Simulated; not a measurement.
We consider rock-salt EuTe, described by r²SCAN (PAW).

Settings: plane-wave cutoff 560 eV, 14×14×14 k mesh, Fermi–Dirac smearing 0.05 eV, spin-polarised with parallel moments, scalar-relativistic PAW data made under PBE.

Cell (measured lattice):

```
CELL_PARAMETERS angstrom
      0.00000     3.29900     3.29900
      3.29900     0.00000     3.29900
      3.29900     3.29900     0.00000
ATOMIC_POSITIONS crystal
  Eu 0.00000 0.00000 0.00000
  Te 0.50000 0.50000 0.50000
```
Starting moments (μB, in the order of the record's atoms Eu Te): 7.0 0.0.

Estimate the magnetic moment (largest site, within a sphere) that the calculation returns.


- magnetic moment (largest site, within a sphere): 6.91 μB

Note: the magnetic order was assumed, not searched for or taken from measurement; the 4f shell is treated without U or exact exchange, so its levels and filling can be wrong; cell and atoms aren't relaxed at this level (pressure -0.6 GPa).

Moments are spin moments.

Spin–orbit coupling is not included.

Static lattice: no zero-point or thermal effects.

The result took about 50 core-seconds (a rough figure).
